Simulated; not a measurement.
in.yaml

```yaml
crystal:
  periodic: [false, false, false]
  atoms:
    - {symbol: C, position_ang: [0.000000, 0.000000, 1.813037]}
    - {symbol: Ge, position_ang: [0.000000, 0.000000, -0.097202]}
    - {symbol: O, position_ang: [0.000000, 0.000000, -1.715835]}
basis:
  gaussian: {orbitals: cc-pVDZ}
magnetization: {spin_polarized: true, initial_magnetization: 2}
hamiltonian: {xc: {name: PBE0}}
correlation: {method: ccsd, electrons: outside_noble_gas}
```

```sh
$ dft run in.yaml --threads 1 --pin off --events-out ev --progress --plain --max-ram 2393MiB
```

Log:

```
594 factors; integrals over basis functions are off by at most 6.6e-4 eV
mean field evaluation 1: about -59577.7272 eV, gradient 4.1e1 eV
mean field evaluation 2: about -59577.7543 eV, gradient 4.1e1 eV
mean field evaluation 4: about -59579.9490 eV, gradient 2.5e1 eV
mean field evaluation 8: about -59584.8880 eV, gradient 6.6e-1 eV
mean field evaluation 16: about -59584.8944 eV, gradient 5.5e-3 eV
mean field evaluation 32: about -59525.5827 eV, gradient 7.1e1 eV
mean field evaluation 64: about -59526.9189 eV, gradient 5.6e1 eV
mean field evaluation 96: about -59584.8944 eV, gradient 4.1e-6 eV
mean field -59584.89438116 eV, -2189.7044804158 hartree, gradient 4.1e-6 eV, S^2 2.011666; 2 other end points of the search recorded, 0 dependent functions left out
16 core orbitals not correlated: weight in the atoms' cores, before any rotation towards them, 0.983 or more for the frozen orbitals, at most 0.014 for the correlated occupied ones
reference -59534.13939090 eV, -2187.8392689267 hartree; 8, 6 occupied and 31, 33 virtual orbitals, 594 factors
second order -11.11459365 eV of doubles, -0.47706737 eV of singles
cycle   1  -9.70040936 eV  change     1.9e0 eV  update   2.5e-1
cycle   2  -10.64298458 eV  change   -9.4e-1 eV  update   1.9e-1
cycle   3  -10.77435920 eV  change   -1.3e-1 eV  update   2.7e-2
cycle   4  -10.80175238 eV  change   -2.7e-2 eV  update   1.1e-2
cycle   5  -10.80074918 eV  change    1.0e-3 eV  update   3.8e-3
cycle   6  -10.80099334 eV  change   -2.4e-4 eV  update   2.0e-3
cycle   7  -10.79985137 eV  change    1.1e-3 eV  update   1.1e-3
cycle   8  -10.79896440 eV  change    8.9e-4 eV  update   4.9e-4
cycle   9  -10.79943511 eV  change   -4.7e-4 eV  update   2.5e-4
cycle  10  -10.79949138 eV  change   -5.6e-5 eV  update   1.1e-4
cycle  11  -10.79936758 eV  change    1.2e-4 eV  update   5.5e-5
cycle  12  -10.79939347 eV  change   -2.6e-5 eV  update   2.9e-5
cycle  13  -10.79940611 eV  change   -1.3e-5 eV  update   1.4e-5
Total energy: -59544.93879701 eV, -2188.2361397811 hartree
```

Ran on 1 thread of Arm Neoverse V1, shared host: 7.5 s wall, 0.17 GiB peak host memory.
